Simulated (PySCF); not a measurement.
# One shape, several levels: C6H8 (1,3-Cyclohexadiene)

Aim: a comparison of 6 runs (HF/STO-3G, HF/6-311G**, B3LYP/6-31G*, PBE/cc-pVDZ, M06-2X/aug-cc-pVDZ) of C6H8 (1,3-Cyclohexadiene). 

Program for the calculation: PySCF 2.14.0.

## (1) The molecule

C6H8: 14 atoms, total charge 0, spin state singlet. As SMILES, `C1=CCCC=C1`. The coordinates come from a PBE0-D4/def2-TZVP relaxation.

Bond lengths: C1–C2 1.335 Å, C2–C3 1.499 Å, C3–C4 1.524 Å, C4–C5 1.499 Å, C1–C6 1.457 Å, C5–C6 1.335 Å, C1–H7 1.085 Å, C2–H8 1.085 Å, C3–H9 1.093 Å, C3–H10 1.101 Å, C4–H11 1.093 Å, C4–H12 1.101 Å, C5–H13 1.085 Å, C6–H14 1.085 Å. Some angles: C1–C2–C3 120.2°, C2–C1–C6 120.5°, C2–C3–C4 111.5°, C3–C4–C5 111.5°, C4–C5–C6 120.2°, C1–C6–C5 120.5°, C1–C2–H8 120.7°, C3–C2–H8 119.1°, C2–C1–H7 120.6°, C6–C1–H7 118.9°.

## (2) Energy and forces at HF/STO-3G (run 1)

Contents of run.py:

```python
# 1,3-Cyclohexadiene
from pyscf import gto

molecule = gto.M(
    atom='''
C       -0.368800      -1.509750       0.053650
C        0.417410      -0.957880       0.981200
C        0.929420       0.439410       0.800870
C       -0.059100       1.301560       0.025840
C       -0.609540       0.573900      -1.163530
C       -0.762120      -0.752170      -1.127710
H       -0.705760      -2.535870       0.154260
H        0.744910      -1.532050       1.841590
H        1.155780       0.899310       1.765970
H        1.883990       0.389860       0.254650
H        0.413370       2.239770      -0.275330
H       -0.899610       1.579070       0.680470
H       -0.938120       1.145490      -2.025230
H       -1.201810      -1.280690      -1.966710
''',
    max_memory=1860,
    basis='sto-3g',
    spin=0,
    verbose=4,
)

mf = molecule.RHF()
mf.conv_tol = 1e-10
mf.kernel()
if not mf.converged:
    mf = mf.newton().run(mf.mo_coeff, mf.mo_occ)

etot = mf.e_tot
print('Final energy', etot)
grad = mf.nuc_grad_method().kernel()
dip = mf.dip_moment()
pop, q = mf.mulliken_pop()
```

Launch:

```bash
$ OMP_NUM_THREADS=1 python run.py
```

Log:

```text
PySCF version 2.14.0

[... 66 lines left out ...]
converged SCF energy = -229.03969500964
Final energy -229.0396950096405
[... 11 lines left out ...]
Dipole moment(X, Y, Z, Debye):  0.14196,  0.28340,  0.13452
[... 53 lines left out ...]
charge of   13H =      0.05776
```

It took 3 s on 1 thread of Arm Neoverse V1, shared host; peak memory 0.12 GiB.

## (3) Energy and gradient at HF/6-311G(d,p) (run 2)

Contents of mol.xyz:

```xyz
14
C6H8
C     -0.368800    -1.509750     0.053650
C      0.417410    -0.957880     0.981200
C      0.929420     0.439410     0.800870
C     -0.059100     1.301560     0.025840
C     -0.609540     0.573900    -1.163530
C     -0.762120    -0.752170    -1.127710
H     -0.705760    -2.535870     0.154260
H      0.744910    -1.532050     1.841590
H      1.155780     0.899310     1.765970
H      1.883990     0.389860     0.254650
H      0.413370     2.239770    -0.275330
H     -0.899610     1.579070     0.680470
H     -0.938120     1.145490    -2.025230
H     -1.201810    -1.280690    -1.966710
```

Contents of calc.py:

```python
# 1,3-Cyclohexadiene
from pyscf import gto

system = gto.M(
    atom='mol.xyz',
    max_memory=1860,
    verbose=4,
    basis='6-311g**',
)

mf = system.RHF()
mf.conv_tol = 1e-10
mf.kernel()
if not mf.converged:
    mf = mf.newton().run(mf.mo_coeff, mf.mo_occ)

energy = mf.e_tot
print('E(%s) = %.9f' % ('HF', energy))
grad = mf.nuc_grad_method().kernel()
mf.analyze()
```

Launch:

```bash
$ OMP_NUM_THREADS=1 python calc.py
```

Log:

```text
PySCF version 2.14.0

[... 95 lines left out ...]
MO #4   energy= -11.2240210912839  occ= 2
[... 18 lines left out ...]
MO #23  energy= 0.121705061072607  occ= 0
[... 18 lines left out ...]
MO #42  energy= 0.583890110302822  occ= 0
[... 18 lines left out ...]
MO #61  energy= 0.891886991774988  occ= 0
[... 18 lines left out ...]
MO #80  energy= 1.71389986584412   occ= 0
[... 18 lines left out ...]
MO #99  energy= 2.13531445288745   occ= 0
[... 18 lines left out ...]
MO #118 energy= 2.86072283130381   occ= 0
[... 18 lines left out ...]
MO #137 energy= 3.6081218780219    occ= 0
[... 18 lines left out ...]
MO #156 energy= 25.4437416494796   occ= 0
[... 173 lines left out ...]
Dipole moment(X, Y, Z, Debye):  0.16882,  0.33646,  0.15960
```

Run time: 43 s. Hardware: 1 thread of Arm Neoverse V1, shared host; peak memory 0.68 GiB.

Run 3 isn't shown in full; the table further down has it.

## (4) Energy and gradient at B3LYP/6-31G(d) (Cartesian functions) (run 4)

Contents of run.py:

```python
import pyscf.grad
from pyscf import gto, dft

molecule = gto.M(
    atom='''
C     -0.696931    -2.853014     0.101384
C      0.788791    -1.810131     1.854199
C      1.756349     0.830365     1.513425
C     -0.111683     2.459592     0.048831
C     -1.151864     1.084514    -2.198753
C     -1.440198    -1.421395    -2.131063
H     -1.333693    -4.792100     0.291509
H      1.407676    -2.895155     3.480101
H      2.184108     1.699450     3.337200
H      3.560225     0.736729     0.481219
H      0.781156     4.232552    -0.520298
H     -1.700017     2.984010     1.285902
H     -1.772790     2.164662    -3.827130
H     -2.271092    -2.420153    -3.716543
''',
    max_memory=1860,
    unit='bohr',
    verbose=4,
    cart=True,
    basis='6-31g*',
)

myscf = dft.RKS(molecule, xc='b3lyp')
myscf.conv_tol = 1e-10
myscf.grids.level = 5
myscf.kernel()
if not myscf.converged:
    myscf = myscf.newton().run(myscf.mo_coeff, myscf.mo_occ)

energy = myscf.e_tot
print('Final energy', energy)
grad = myscf.Gradients().kernel()
myscf.analyze()
```

Launch:

```bash
$ OMP_NUM_THREADS=1 python run.py
```

Log:

```text
PySCF version 2.14.0

[... 82 lines left out ...]
Final energy -233.41823624576293
[... 28 lines left out ...]
MO #8   energy= -0.737559771243504 occ= 2
[... 13 lines left out ...]
MO #22  energy= -0.205944172631273 occ= 2
[... 13 lines left out ...]
MO #36  energy= 0.345742349884739  occ= 0
[... 13 lines left out ...]
MO #50  energy= 0.732828692274413  occ= 0
[... 13 lines left out ...]
MO #64  energy= 1.07005971320348   occ= 0
[... 13 lines left out ...]
MO #78  energy= 1.86332734135131   occ= 0
[... 13 lines left out ...]
MO #92  energy= 2.53371154819886   occ= 0
[... 13 lines left out ...]
MO #106 energy= 4.60807993651171   occ= 0
[... 123 lines left out ...]
Dipole moment(X, Y, Z, Debye):  0.15141,  0.30191,  0.14326
```

Run time: 59 s. Hardware: 1 thread of Arm Neoverse V1, shared host; peak memory 1.1 GiB.

Run 5 isn't shown in full; the table further down has it.

## (5) Energy and forces at M06-2X/aug-cc-pVDZ (run 6)

Contents of geometry.xyz:

```xyz
14

C     -0.368800    -1.509750     0.053650
C      0.417410    -0.957880     0.981200
C      0.929420     0.439410     0.800870
C     -0.059100     1.301560     0.025840
C     -0.609540     0.573900    -1.163530
C     -0.762120    -0.752170    -1.127710
H     -0.705760    -2.535870     0.154260
H      0.744910    -1.532050     1.841590
H      1.155780     0.899310     1.765970
H      1.883990     0.389860     0.254650
H      0.413370     2.239770    -0.275330
H     -0.899610     1.579070     0.680470
H     -0.938120     1.145490    -2.025230
H     -1.201810    -1.280690    -1.966710
```

Contents of calc.py:

```python
import pyscf.grad
from pyscf import gto, dft

mol = gto.M(
    atom='geometry.xyz',
    verbose=4,
    charge=0,
    max_memory=1860,
    basis='aug-cc-pvdz',
)

mf = dft.RKS(mol, xc='m06-2x')
mf.conv_tol = 1e-10
mf.grids.level = 5
mf.kernel()
if not mf.converged:
    mf = mf.newton().run(mf.mo_coeff, mf.mo_occ)

e_final = mf.e_tot
print('E = %.10f Eh' % e_final)
grad = mf.Gradients().kernel()
dip = mf.dip_moment()
pop, q = mf.mulliken_pop()
```

Launch:

```bash
$ OMP_NUM_THREADS=1 python calc.py
```

Log:

```text
PySCF version 2.14.0

[... 83 lines left out ...]
converged SCF energy = -233.335736497809
[... 13 lines left out ...]
Dipole moment(X, Y, Z, Debye):  0.20780,  0.41448,  0.19670
[... 225 lines left out ...]
charge of   13H =     -0.69886
```

Wall time 8.7 min (1 thread of Arm Neoverse V1, shared host); peak memory 1.8 GiB.

## (6) Overview of the runs

| run | level | integration grid | Cartesian functions | energy (Eh) | dipole moment (D) | HOMO energy (eV) | LUMO energy (eV) | wall time |
| --- | --- | --- | --- | --- | --- | --- | --- | --- |
| 1 | HF/STO-3G | – | no | -229.039695 | 0.34 | -6.57 | 6.82 | 3 s |
| 2 | HF/6-311G** | – | no | -231.884720 | 0.41 | -8.15 | 3.31 | 43 s |
| 3 | B3LYP/6-31G* (spherical functions) | 5 | no | -233.413630 | 0.37 | -5.60 | -0.41 | 56 s |
| 4 | B3LYP/6-31G* (Cartesian functions) | 5 | yes | -233.418236 | 0.37 | -5.60 | -0.42 | 59 s |
| 5 | PBE/cc-pVDZ | 5 | no | -233.107522 | 0.46 | -4.99 | -1.43 | 83 s |
| 6 | M06-2X/aug-cc-pVDZ | 5 | no | -233.335736 | 0.50 | -7.25 | -0.08 | 8.7 min |

## (7) What came out

| quantity | value |
| --- | --- |
| run 6: total energy | -233.33574 Eh |
| run 6: dipole moment | 0.50 D |
| run 6: HOMO energy | -7.25 eV |
| run 6: LUMO energy | -0.08 eV |
| run 6: HOMO–LUMO gap | 7.17 eV |
| run 6: largest force on an atom | 0.262 eV/Å |

**Reading.** The dipole moment (its size) runs from 0.34 D (HF/STO-3G) to 0.50 D (M06-2X/aug-cc-pVDZ). The two ends differ in method and basis. The HOMO–LUMO gap runs from 3.56 eV (PBE/cc-pVDZ) to 13.40 eV (HF/STO-3G). Totals of different functionals can't be ranked against each other. In run 1 the basis is minimal, so the values are rough. All runs together took 13 min, the longest 8.7 min.
